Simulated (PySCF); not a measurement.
**C3H4S2: core ionisation energies**

Species: C3H4S2.
Bonds: C1–S2, S2–C3, C3–C4 (double), C4–S5 (double). Hydrogens: H6, H7, H8 on C1; H9 on C3.

Computed with delta-SCF UKS SCAN, pcX-2 on the ionised atom, pcseg-1 elsewhere, spin-free X2C in PySCF 2.14.0. These are vertical core ionisation energies against the vacuum level, from separate self-consistent calculations with and without the core hole.

Question: Give the core binding energies atom by atom.

Answer: 
| atom(s) | bonded to | level | binding energy (eV) | above the level's lowest (eV) | count |
| --- | --- | --- | --- | --- | --- |
| C1 | S and 3 H | C 1s | 291.51 | +0.52 | 1 |
| S2 | 2 C | S 1s | 2477.45 | +0.03 | 1 |
| C3 | S, C (double bond) and H | C 1s | 290.99 | 0.00 | 1 |
| S5 | C (double bond) | S 1s | 2477.42 | 0.00 | 1 |

Lowest listed C 1s: C3, bonded to S, C (double bond) and H. Highest, 0.52 eV above it: C1, bonded to S and 3 H. Summing the Pauling electronegativity differences to the bonded atoms, each weighted by its formal bond order, gives -0.32 for the lowest site and -1.02 for the highest; the largest sum, -0.32, belongs to C3, 0.52 eV below the top. The smallest sum, -1.02, belongs to C1, 0.52 eV above the lowest.

The 2 S 1s values lie within 0.03 eV of each other; Gaussian lines of 0.5 eV full width would blend them into one maximum.

Question: Give the binding energy of C 1s of C1 in hartree and in kJ/mol.

Answer: 291.51 eV = 10.7128 Eh = 28126 kJ/mol.

Question: What is the longest wavelength that can ionise C 1s of C1 vertically?

Answer: λ = hc/E = 12398.42 eV Å / 291.51 eV = 42.532 Å.

The list is incomplete; no value stands for C 1s of C4 (hole states with ⟨S²⟩ of 1 or more are left out). Isolated species at its GFN2-xTB geometry (one conformer only).

Hardware: x86-64 server, one thread, no GPU (shared host). Cost: 44 s.

The values belong to the conformer `[CH3:1][S:2][CH:3]=[C:4]=[S:5]`: C1–S2–C3–C4 -1°.
